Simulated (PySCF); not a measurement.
Gas-phase reaction: 4 Al(CH₃)₃ + AlOH + 2 CO₂ → 5 Al(CH₃)₂OH + C₄H₂

Computed with PySCF and rigid-rotor harmonic-oscillator thermochemistry at 1 bar. † marks an energy on the PBE0/def2-TZVP geometry and frequencies; other levels use their own. MP2 freezes the core. All species are closed-shell singlets. B3LYP is the form with VWN-RPA correlation. Al(CH₃)₂OH: computed as isolated molecules; such fragments, hydroxides, amides, oligomers or adducts are transient or little studied in the gas. MP2 isn't extrapolated to the basis-set limit.

MP2/def2-TZVPP† gives ΔH°(298 K) = -213 kJ.

Question: What do B3LYP/def2-TZVP†, PBE/def2-SVP, MP2/def2-SVP† give?

Answer: B3LYP/def2-TZVP†: -144 kJ; PBE/def2-SVP: -30 kJ; MP2/def2-SVP†: -100 kJ. For scale, ΔH°(298 K) is -213 kJ at this level, -144 kJ at ωB97M-V/def2-TZVP†, and runs from -213 to -30 kJ over the 16 levels computed.
